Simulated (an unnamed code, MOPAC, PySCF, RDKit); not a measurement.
Dimer: CH2O (SMILES C=O) (first 4 atoms) with CH2O (SMILES C=O); geometry from B3LYP-D3(BJ)/def2-TZVP, rigid monomers moved along the line of their centres of mass till C1···O6 is 4.83 Å.
(charge 0, multiplicity 1):
```xyz
8

C      0.434    -0.154    -0.140
O     -0.145     0.898    -0.222
H     -0.100    -1.121    -0.140
H      1.536    -0.216    -0.081
C     -0.027     0.369     4.995
O      0.540    -0.638     4.661
H     -0.191     0.608     6.062
H     -0.405     1.093     4.252
```

Counterpoise-corrected where a basis set is named; no monomer relaxation. Rows marked so take none.

Cores are frozen in the correlated methods. Rows in 3-21G, 6-31G* carry no dispersion term and start afresh at each structure (6-31G* with six Cartesian d functions). The state reached by PM7 isn't checked; PM7 holds dispersion and hydrogen-bond terms.

Codes used: unnamed code (Gaussian basis) for Hartree–Fock, density functionals and correlated methods; MOPAC for PM7 (differences of heats of formation); PySCF for 3-21G rows, 6-31G* rows, the dispersion terms; RDKit for the force fields. Values without a source in brackets are computed.

```
level                          interaction energy (kcal/mol)
-----------------------------  -----------------------------
MMFF94                                                 -1.54
PM7                                                    -1.08
HF/3-21G (no counterpoise)                             -0.78
BP86/6-31G* (no counterpoise)                          -0.47
r2SCAN/def2-TZVPPD                                       ___
B3LYP/3-21G (no counterpoise)                          -0.46
B3LYP-D4/def2-TZVPPD                                   -0.82
PBE0/def2-TZVPPD                                         ___
CCSD(T)/aug-cc-pVDZ                                    -0.79
```

Problem. Some entries are withheld; supply them.

Solution. 
- r2SCAN/def2-TZVPPD, interaction energy (kcal/mol): -0.69
- PBE0/def2-TZVPPD, interaction energy (kcal/mol): -0.73

The unnamed code is a program for electronic structure.
